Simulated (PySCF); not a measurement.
Gas-phase reaction: 2 H₃SiOCH₃ + C₄H₈ (1-butene) → 2 CH₃SiH₃ + 2 C₂H₄O (ethylene oxide)

Energies from PySCF, thermal terms from the rigid-rotor harmonic-oscillator model, ideal gas at 1 bar. S°(298 K) at PBE0/def2-TZVP differs from the NASA 1993 table for C₄H₈ (1-butene) (-15 J/mol/K); whether the harmonic model or the table's entry is off was not settled. † marks an energy on the PBE0/def2-TZVP geometry and frequencies; other levels use their own. MP2 freezes the core. 6-31G* has spherical d functions here. All species are closed-shell singlets. MP2 isn't extrapolated to the basis-set limit; its ΔH°(298 K) is 322.0 kJ in def2-SVP and 333.6 kJ in def2-TZVPP. The harmonic model lacks anharmonicity and excited electronic states, which grow with temperature; levels with a mode under 35 cm⁻¹ are left out. Internal rotation in H₃SiOCH₃, C₄H₈ (1-butene), CH₃SiH₃ is treated as a harmonic vibration of one conformer, which makes the entropy rough.

| level | ΔE electronic, kJ | ΔH°(298 K), kJ | ΔS°(298 K), J/K | ΔG°(600 K), kJ |
|---|---|---|---|---|
| BLYP/def2-TZVP† | 324 | 309 | 105 | 247 |
| HF/6-31G* | 356 | 339 | 110 | 274 |
| MP2/def2-TZVPP† | 349 | 334 | 105 | 271 |
| PBE/def2-TZVP† | 295 | 280 | 105 | 218 |
| PBE0/def2-TZVP | 312 | 297 | 105 | 235 |
| ωB97X-V/def2-TZVP† | 329 | 314 | 105 | 252 |
ΔH° is lowest at PBE/def2-TZVP† and highest at HF/6-31G*. No reference value is set beside these.
